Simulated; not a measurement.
Worked example: CHF3O + C2H2S → CHF3S + C2H2O

Species: CHF3O `OC(F)(F)F`, singlet; C2H2S (ethynethiol) `C#CS`, singlet; CHF3S (trifluoromethanethiol) `FC(F)(F)S`, singlet; C2H2O (ethynol) `C#CO`, singlet. The partners trade OH for SH; both sit on C, so the bond types are kept.

Shapes, held fixed at every level: PBE0-D4/def2-TZVP. Programs: an electronic-structure code. The zero-point and thermal change to 298 K, harmonic and unscaled (PBE0-D4/def2-TZVP), is -1.7 kJ/mol.

At CCSD(T)/CBS estimate; 1 Eh = 2625.50 kJ/mol:

```
species  energy (Eh)
  CHF3O  -413.214085
  C2H2S  -475.000195
  CHF3S  -735.794238
  C2H2O  -152.383799
```

**Question.** Work out ΔH(298 K) of the reaction at this level.

**Answer.** 
1. Products less reactants: (-735.794238) + (-152.383799) − [(-413.214085) + (-475.000195)] = 0.036243 Eh = +95.2 kJ/mol.
2. With the thermal change: +95.2 + (-1.7) = +93.5 kJ/mol.

Other levels give +80.1 (PBE-D4/def2-TZVPP) to +104.1 kJ/mol (HF/def2-TZVPP). No measured value is set beside it here. The CBS estimate extrapolates MP2 from def2-TZVPP and def2-QZVPP and adds CCSD(T) − MP2 in the triple-zeta set, cores frozen.

Timing: 28 of the runs behind this (inputs of 5 to 6 atoms) took 0.25 to 60 s of wall time each (median 2.6 s), on 2 to 4 threads of Arm Neoverse V2 (where recorded). Some hosts were shared with other jobs. The program was a development build.
